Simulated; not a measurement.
**Cost against result**

Saddle point of C3H9N, singlet (C₃H₉N (CC(C)N) → C₃H₆ (C=CC) + NH₃; bonds formed: N1–H8; bonds broken: N1–C2, C5–H8), PBE0-D4/def2-TZVP structure:

| atom | x (Å) | y (Å) | z (Å) |
| --- | --- | --- | --- |
| N1 | -1.3017 | 0.4145 | 0.3573 |
| C2 | 0.0277 | 0.0814 | -0.4372 |
| H3 | -0.2743 | 0.1109 | -1.4918 |
| C4 | 0.4478 | -1.3165 | -0.0411 |
| C5 | 0.9003 | 1.1680 | 0.0645 |
| H6 | 1.8762 | 0.8286 | 0.4106 |
| H7 | 0.9937 | 2.0230 | -0.6054 |
| H8 | -0.6451 | 1.0818 | 0.9672 |
| H9 | -1.9478 | 0.9739 | -0.1948 |
| H10 | -1.8039 | -0.3621 | 0.7929 |
| H11 | 0.7252 | -1.3375 | 1.0166 |
| H12 | -0.3273 | -2.0675 | -0.2200 |
| H13 | 1.3289 | -1.5983 | -0.6187 |

Barriers are electronic and count from the start structure reached by relaxing down the imaginary mode.

Computed with an electronic-structure code (basis: as named in each row); correlated methods freeze the cores. B3LYP uses VWN-RPA correlation. Extrapolation: Hartree–Fock as exp(−7.88 √X), correlation as X^−2.97.

Times are rough, for one single point on 4 threads of a shared host (AMD EPYC 9R45).

The estimate by CCSD(T) at an estimated basis limit (MP2 extrapolated from triple and quadruple zeta, plus CCSD(T) − MP2 in triple zeta) is 3.176 eV.

```csv
method,basis,time (s),barrier (eV),method less estimate
HF,STO-3G,under 1,5.416,2.240
PBE-D4,STO-3G,under 1,3.899,0.724
SPW92,def2-SVP,under 1,2.772,-0.404
B3LYP-D4,6-31G,under 1,3.100,-0.075
PBE-D4,def2-SVP,under 1,2.918,-0.258
PBE0-D4,def2-SVP,under 1,3.147,-0.029
SPW92,def2-TZVPP,under 1,2.724,-0.452
PBE-D4,def2-TZVPP,under 1,2.857,-0.319
BLYP-D4,def2-TZVPP,under 1,2.912,-0.264
B3LYP-D4,def2-TZVPP,under 1,3.093,-0.083
BHLYP-D4,def2-TZVPP,under 1,3.334,0.158
PBE0-D4,def2-TZVPP,under 1,3.077,-0.099
CAM-B3LYP-D4,def2-TZVPP,1,3.187,0.011
wB97M-V,def2-SVP,1,3.181,0.006
r2SCAN-D4,def2-TZVPP,1,3.044,-0.131
r2SCAN0-D4,def2-TZVPP,1,3.180,0.004
CCSD(T),def2-SVP,1,3.367,0.191
B2PLYP,def2-TZVPP,2,3.144,-0.032
RPA on PBE,def2-TZVPP,2,3.186,0.011
PBE-QIDH,def2-TZVPP,2,3.211,0.036
wB97X-V,def2-TZVPP,2,3.234,0.059
wB97M-V,def2-TZVPP,2,3.134,-0.042
B97M-V,def2-TZVPP,2,3.149,-0.026
MP2,def2-QZVPP,8,3.145,-0.031
CCSD(T),def2-TZVPP,32,3.188,0.013
```

All methods are single points on the PBE0-D4 structures.

The T1 diagnostic stays at or below 0.013.
